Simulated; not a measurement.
Voigt–Reuss–Hill shear modulus (GPa) of 32 elemental metals, computed with PBE (plane waves, PAW) and with r²SCAN (PAW). The set holds measured phases with no doubt noted on the run or the magnetic state but for the caveats below. 5 more of the class have both values but aren't in it, for one of these reasons: built or high-temperature cells, doubts on the run or the magnetic state, unlike cells, values of zero, layered or molecular crystals. Solids without a value at one level (not run, failed, or a magnetic order lost), or held back for tests, aren't counted.

Every twentieth of the way through the set, in order of the shift (worked out from unrounded values):

```tsv
solid	PBE	r²SCAN	shift (%)
double-hcp La	17.0	13.8	-18.9
hcp Tl	4.74	4.10	-13.5
body-centred tetragonal In	5.00	4.34	-13.1
hcp Y	26.5	24.7	-6.5
fcc Pb	10.9	10.3	-5.3
fcc Pt	53.6	52.0	-2.8
bcc Li	5.05	5.01	-0.7
hcp Re	176	181	+3.1
bcc K	1.18	1.23	+3.5
bcc Na	2.90	3.06	+5.5
hcp Be	162	173	+6.4
hcp Ru	197	210	+6.7
fcc Rh	154	164	+6.7
bcc Ba	5.76	6.15	+6.8
bcc Cs	0.62	0.67	+7.8
fcc Ir	221	239	+8.3
fcc Ca	8.54	9.46	+10.7
fcc Cu	52.4	59.2	+12.9
hcp Zr	34.4	40.9	+18.7
hcp Zn	41.8	52.7	+26
hcp Cd	13.6	24.7	+81
```

The shift from PBE to r²SCAN has a median of +6.2 %, and eight in ten lie between -12.7 % and +18.7 %; r²SCAN is the larger in 22 of 32. Each level is at its own cell, so the shift holds the change of volume too.

The program's runs of these crystals have no spin polarisation. A magnetic state wasn't tried for fcc Pd, hcp Sc, fcc Pt, hcp Ti, hcp Y, fcc Rh with meta-GGA or hybrid levels, which favour moments.

Spin–orbit coupling is left out, also for the solids with elements from indium on (body-centred tetragonal In, fcc Pt, hcp Os, bcc Ba, double-hcp La, hcp Tl, fcc Ir, hcp Re, bcc Cs, fcc Pb and 1 more); its size isn't shown.

Each level is taken at its own relaxed cell. The program's density-functional and Hartree–Fock values are scalar-relativistic unless marked +SOC, with PAW data made under PBE.
